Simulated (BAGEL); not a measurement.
# singlet C4H2N− at 4 levels

Aim: a comparison of 4 runs (B3LYP/6-31G*, B3LYP/def2-SVPD, PBE0/def2-SVPD, RI-MP2/def2-SVPD) of singlet C4H2N−. 

Program for the calculation: BAGEL 1.2.2.

2 further runs of the same task are left out: 2 set aside as unsound or not needed. Runs told in other sessions of the task aren't counted.

## 1. The structure to begin with

C4H2N− has 7 atoms, charge -1, and is taken as a singlet. As SMILES of the parent species, `N#CC1=[C]C1`. The coordinates come from a GFN2-xTB relaxation. That shape belongs to the parent species and isn't relaxed for this state.

Bond lengths: N1–C2 1.152 Å, C2–C3 1.364 Å, C3–C4 1.298 Å, C3–C5 1.602 Å, C4–C5 1.464 Å, C5–H6 1.083 Å, C5–H7 1.083 Å. Some angles: N1–C2–C3 179.1°, C2–C3–C4 160.0°, C2–C3–C5 140.4°, C4–C3–C5 59.5°, C3–C4–C5 70.6°, C3–C5–C4 49.8°, C3–C5–H6 117.7°, C3–C5–H7 117.7°, C4–C5–H6 120.5°, C4–C5–H7 120.5°.

## 2. A single-point energy at B3LYP/6-31G(d) (density fitting with qzvpp-jkfit, spherical functions) (run 1)

Contents of dft.json:

```json
{ "bagel": [

{
  "title": "molecule",
  "basis": "6-31gs.json",
  "df_basis": "qzvpp-jkfit",
  "angstrom": true,
  "geometry": [
    { "atom": "N", "xyz": [    0.548240,   -2.605450,    0.767450 ] },
    { "atom": "C", "xyz": [    0.136120,   -1.544100,    0.589820 ] },
    { "atom": "C", "xyz": [   -0.334690,   -0.284000,    0.366320 ] },
    { "atom": "C", "xyz": [   -1.093560,    0.766600,    0.443280 ] },
    { "atom": "C", "xyz": [    0.016310,    1.035200,   -0.472800 ] },
    { "atom": "H", "xyz": [    0.864240,    1.626360,   -0.149460 ] },
    { "atom": "H", "xyz": [   -0.136660,    1.005390,   -1.544600 ] }
  ]
},
{ "title": "ks", "xc_func": "b3lyp", "charge": -1 },
{ "title": "print", "file": "orbitals.molden", "orbitals": true }

]}
```

The basis set 6-31G* is read from a file made from the Basis Set Exchange's data (not shown).

On the command line:

```console
$ BAGEL_NUM_THREADS=1 BAGEL dft.json > dft.out
```

Output:

```text
* using 1 threads per process

  ===============================================================
  ===============================================================

  *** Geometry ***

[... 20 lines left out ...]
    * Removing 12891 points whose weight is below 1.00e-10
[... 2 lines left out ...]
  === Nuclear Repulsion ===
   122.7537661258

       - DIIS with orbital gradients will be used.

  === KS iteration (b3lyp / 6-31gs.json) ===
      0       -174.54091656          0.16331434           0.25
      1       -175.86152269          0.16718421           0.23
      2       -169.11748140          0.22373517           0.24
[... 19 lines of this table left out ...]
     22       -208.23250036          0.00000001           0.23
    * SCF iteration converged.

    * Permanent dipole moment:
           (   -0.670293,    -0.171936,     0.558010) a.u.

    * METHOD: KS                                   5.86

    * METHOD: PRINT                                0.01

  ===============================================================
```

It took 6.3 s on 1 thread of Arm Neoverse V1, shared host; peak memory 0.32 GiB.

## 3. The energy at B3LYP/def2-SVPD (density fitting with qzvpp-jkfit) (run 2)

Contents of calc.json:

```json
{ "bagel" : [

{
  "title" : "molecule",
  "basis" : "def2-svpd.json",
  "df_basis" : "qzvpp-jkfit",
  "angstrom" : true,
  "geometry" : [
    { "atom" : "N", "xyz" : [    0.548240,   -2.605450,    0.767450 ] },
    { "atom" : "C", "xyz" : [    0.136120,   -1.544100,    0.589820 ] },
    { "atom" : "C", "xyz" : [   -0.334690,   -0.284000,    0.366320 ] },
    { "atom" : "C", "xyz" : [   -1.093560,    0.766600,    0.443280 ] },
    { "atom" : "C", "xyz" : [    0.016310,    1.035200,   -0.472800 ] },
    { "atom" : "H", "xyz" : [    0.864240,    1.626360,   -0.149460 ] },
    { "atom" : "H", "xyz" : [   -0.136660,    1.005390,   -1.544600 ] }
  ]
},
{
  "title" : "ks",
  "xc_func" : "b3lyp",
  "charge" : -1
},
{
  "title" : "print",
  "file" : "orbitals.molden",
  "orbitals" : true
}

]}
```

The basis set def2-SVPD is read from a file made from the Basis Set Exchange's data (not shown).

On the command line:

```console
$ BAGEL_NUM_THREADS=1 BAGEL calc.json > calc.out
```

Output:

```text
* using 1 threads per process

  ===============================================================
  ===============================================================

  *** Geometry ***

[... 20 lines left out ...]
    * Removing 12891 points whose weight is below 1.00e-10
[... 2 lines left out ...]
  === Nuclear Repulsion ===
   122.7537661258

       - DIIS with orbital gradients will be used.

  === KS iteration (b3lyp / def2-svpd.json) ===
      0       -172.64527509          0.11575989           0.39
      1       -153.25983779          0.14346082           0.38
      2       -155.69942307          0.19405893           0.38
[... 20 lines of this table left out ...]
     23       -208.11792074          0.00000000           0.39
    * SCF iteration converged.

    * Permanent dipole moment:
           (   -0.819173,    -0.116871,     0.640288) a.u.

    * METHOD: KS                                   9.68

    * METHOD: PRINT                                0.03

  ===============================================================
```

Run time: 10 s. Hardware: 1 thread of Arm Neoverse V1, shared host; peak memory 0.49 GiB.

Run 3 isn't shown in full; the table further down has it.

## 4. A single-point energy at RI-MP2/def2-SVPD (density fitting with qzvpp-jkfit) (run 4)

Contents of input.json:

```json
{ "bagel": [

{
  "title": "molecule",
  "basis": "def2-svpd.json",
  "df_basis": "qzvpp-jkfit",
  "angstrom": "true",
  "geometry": [
    { "atom": "N", "xyz": [       0.548240,      -2.605450,       0.767450 ] },
    { "atom": "C", "xyz": [       0.136120,      -1.544100,       0.589820 ] },
    { "atom": "C", "xyz": [      -0.334690,      -0.284000,       0.366320 ] },
    { "atom": "C", "xyz": [      -1.093560,       0.766600,       0.443280 ] },
    { "atom": "C", "xyz": [       0.016310,       1.035200,      -0.472800 ] },
    { "atom": "H", "xyz": [       0.864240,       1.626360,      -0.149460 ] },
    { "atom": "H", "xyz": [      -0.136660,       1.005390,      -1.544600 ] }
  ]
},

{ "title": "hf", "charge": -1 },

{ "title": "mp2", "charge": -1, "ncore": 5 }

]}
```

The basis set def2-SVPD is read from a file made from the Basis Set Exchange's data (not shown).

On the command line:

```console
$ BAGEL_NUM_THREADS=1 BAGEL input.json > input.out
```

Output:

```text
* using 1 threads per process

  ===============================================================
  ===============================================================

  *** Geometry ***

[... 31 lines left out ...]
    * SCF iteration converged.
[... 1 line left out ...]
    * Permanent dipole moment:
[... 2 lines left out ...]
    * METHOD: HF                                   1.52

  *** RHF ***

  === Nuclear Repulsion ===
   122.7537661258

      * DIIS with orbital gradients will be used.

  === RHF iteration (def2-svpd.json) ===
      0       -206.79087526          0.00000000           0.06
    * SCF iteration converged.

    * Permanent dipole moment:
           (   -0.822609,    -0.108293,     0.638936) a.u.

  === DF-MP2 calculation ===

    * freezing 5 orbitals
    * 3-index integral transformation done
    * assembly done

      MP2 correlation energy:   -0.6987405169      0.06

      MP2 total energy:       -207.4896157732

    * METHOD: MP2                                  0.21

  ===============================================================
```

Wall time 2.1 s (1 thread of Arm Neoverse V1, shared host).

## 5. All runs side by side

```csv
run,level,frozen core orbitals,energy (Eh),HOMO energy (eV),LUMO energy (eV),HOMO–LUMO gap (eV),wall time
1,"B3LYP/6-31G* (density fitting with qzvpp-jkfit, spherical functions)",–,-208.232500,0.97,5.02,4.05,6.3 s
2,B3LYP/def2-SVPD (density fitting with qzvpp-jkfit),–,-208.117921,-0.07,4.03,4.10,10 s
3,PBE0/def2-SVPD (density fitting with qzvpp-jkfit),–,-207.864016,-0.23,4.25,4.48,9.6 s
4,RI-MP2/def2-SVPD (density fitting with qzvpp-jkfit),5,-207.489616,–,–,–,2.1 s
```

## 6. Summary of results

| quantity | value |
| --- | --- |
| run 4: total energy | -207.48962 Eh |
| run 4: correlation energy (5 core orbitals frozen) | -698.7 mEh |

Over runs 1, 2, 3 the HOMO–LUMO gap runs from 4.05 eV (B3LYP/6-31G*) to 4.48 eV (PBE0/def2-SVPD). The two ends differ in method and basis. The empty levels of an anion lie above zero and hang on the basis. Totals of different functionals can't be ranked against each other. In run 1 the HOMO lies above zero, from self-interaction, a short basis or an electron that isn't bound. All runs together took 28 s, the longest 10 s.
